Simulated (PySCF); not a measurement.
# CCSDT(Q)/STO-3G run of SiH4 (silane)

Aim: the energy change on altering one bond length of SiH4 (silane) at CCSDT(Q)/STO-3G, from 2 runs. The job is set up through a Python script.

The calculation is run with PySCF 2.14.0.

9 further runs of the same task are left out: 9 set aside as unsound or not needed.

## 1. The molecule

SiH4 has 5 atoms, charge 0, and is taken as a singlet. As SMILES, `[SiH4]`. The shape is that of a PBE0-D4/def2-TZVP optimisation.

Bond lengths: Si1–H2 1.485 Å, Si1–H3 1.485 Å, Si1–H4 1.485 Å, Si1–H5 1.485 Å. Angles: H2–Si1–H3 109.5°, H2–Si1–H4 109.5°, H2–Si1–H5 109.5°, H3–Si1–H4 109.5°, H3–Si1–H5 109.5°, H4–Si1–H5 109.5°.

## 2. The energy at CCSDT(Q)/STO-3G

The input, calc.py:

```python
from pyscf import gto, scf, cc

mol = gto.M(
    atom='''
Si     0.000000     0.000000    -0.000100
H      0.967600    -0.688400     0.890900
H     -1.331000     0.044900     0.656000
H     -0.105100    -0.740300    -1.282600
H      0.468500     1.383800    -0.264200
''',
    charge=0,
    verbose=3,
    spin=0,
    basis='sto-3g',
    max_memory=1860,
)

mf = scf.RHF(mol)
mf.conv_tol = 1e-10
mf.kernel()
if not mf.converged:
    mf = mf.newton().run(mf.mo_coeff, mf.mo_occ)

mycc = cc.CCSDT(mf, frozen=5)
mycc.kernel()
e_bracket, e_q = mycc.ccsdt_q()
e_tot = mycc.e_tot + e_q
print(f'total energy: {e_tot:.8f} hartree')
```

On the command line:

```console
$ OMP_NUM_THREADS=1 python calc.py
```

Standard output:

```text
converged SCF energy = -287.909069067248
_make_eris_incore_RCCSDT

WARN: A large `blksize` is being used, which may cause large memory consumption
      for storing contraction intermediates. If memory is sufficient, consider using
      `pyscf.cc.rccsdt_highm.RCCSDT` instead.

WARN: A large `blksize_oovv` is being used, which may cause large memory consumption
      for storing contraction intermediates. If memory is sufficient, consider using
      `pyscf.cc.rccsdt_highm.RCCSDT` instead.

WARN: A large `blksize_oooo` is being used, which may cause large memory consumption
      for storing contraction intermediates. If memory is sufficient, consider using
      `pyscf.cc.rccsdt_highm.RCCSDT` instead.

RCCSDT converged
E(RCCSDT) = -287.9801443212664   E_corr = -0.07107525401893849
E_corr(same-spin) = -0.000301169050177245
E_corr(oppo-spin) = -0.0707740849687613
_make_eris_incore_RCCSDT
total energy: -287.98015668 hartree
```

Wall time 0.74 s (1 thread of Arm Neoverse V1, shared host); peak memory 0.1 GiB.

## 3. The distorted shape at the same level

The input, run.py:

```python
from pyscf import gto, cc

molecule = gto.Mole()
molecule.atom = [
    ('Si', (-0.093712, -0.276795, 0.052727)),
    ('H', (0.873888, -0.965195, 0.943727)),
    ('H', (-1.424712, -0.231895, 0.708827)),
    ('H', (-0.198812, -1.017095, -1.229773)),
    ('H', (0.468500, 1.383800, -0.264200)),
]
molecule.max_memory = 1860
molecule.spin = 0
molecule.verbose = 3
molecule.basis = 'sto-3g'
molecule.build()

hf = molecule.RHF()
hf.conv_tol = 1e-10
hf.kernel()
if not hf.converged:
    hf = hf.newton().run(hf.mo_coeff, hf.mo_occ)

mycc = cc.CCSDT(hf, frozen=5)
mycc.kernel()
e_bracket, e_q = mycc.ccsdt_q()
e_tot = mycc.e_tot + e_q
print('Final energy', e_tot)
```

On the command line:

```console
$ OMP_NUM_THREADS=1 python run.py
```

Standard output:

```text
converged SCF energy = -287.863164536507
_make_eris_incore_RCCSDT

WARN: A large `blksize` is being used, which may cause large memory consumption
      for storing contraction intermediates. If memory is sufficient, consider using
      `pyscf.cc.rccsdt_highm.RCCSDT` instead.

WARN: A large `blksize_oovv` is being used, which may cause large memory consumption
      for storing contraction intermediates. If memory is sufficient, consider using
      `pyscf.cc.rccsdt_highm.RCCSDT` instead.

WARN: A large `blksize_oooo` is being used, which may cause large memory consumption
      for storing contraction intermediates. If memory is sufficient, consider using
      `pyscf.cc.rccsdt_highm.RCCSDT` instead.

RCCSDT converged
E(RCCSDT) = -287.9457960562287   E_corr = -0.08263151972153886
E_corr(same-spin) = -0.000404101980056028
E_corr(oppo-spin) = -0.0822274177414828
_make_eris_incore_RCCSDT
Final energy -287.9458130317208
```

It took 0.87 s on 1 thread of Arm Neoverse V1, shared host; peak memory 0.12 GiB.

## 4. Outcome

At CCSDT(Q)/STO-3G, 5 core orbitals frozen:

| quantity | value |
| --- | --- |
| first shape: total energy | -287.98016 Eh |
| first shape: dipole moment (Hartree–Fock density) | 0.00 D |
| first shape: HOMO energy (Hartree–Fock orbitals) | -11.44 eV |
| first shape: LUMO energy (Hartree–Fock orbitals) | 14.05 eV |
| first shape: HOMO–LUMO gap (Hartree–Fock orbitals) | 25.49 eV |
| first shape: correlation energy (5 core orbitals frozen) | -71.1 mEh |
| first shape: T1 diagnostic | 0.003 |
| distorted shape: total energy | -287.94581 Eh |
| distorted shape: dipole moment (Hartree–Fock density) | 0.25 D |
| distorted shape: HOMO energy (Hartree–Fock orbitals) | -9.88 eV |
| distorted shape: LUMO energy (Hartree–Fock orbitals) | 10.39 eV |
| distorted shape: HOMO–LUMO gap (Hartree–Fock orbitals) | 20.27 eV |
| distorted shape: correlation energy (5 core orbitals frozen) | -82.6 mEh |
| distorted shape: T1 diagnostic | 0.004 |
| energy change with the Si1–H5 bond stretched from 1.485 to 1.782 Å | 0.935 eV |

With the Si1–H5 bond stretched from 1.485 to 1.782 Å the energy rises by 0.93 eV (90.2 kJ/mol). The first shape isn't relaxed at this level, so the change isn't measured from a minimum. The minimal basis adds a large error of its own. Mulliken charges (first shape) of the mean-field density run from -0.16 on H2 to +0.62 on Si1.
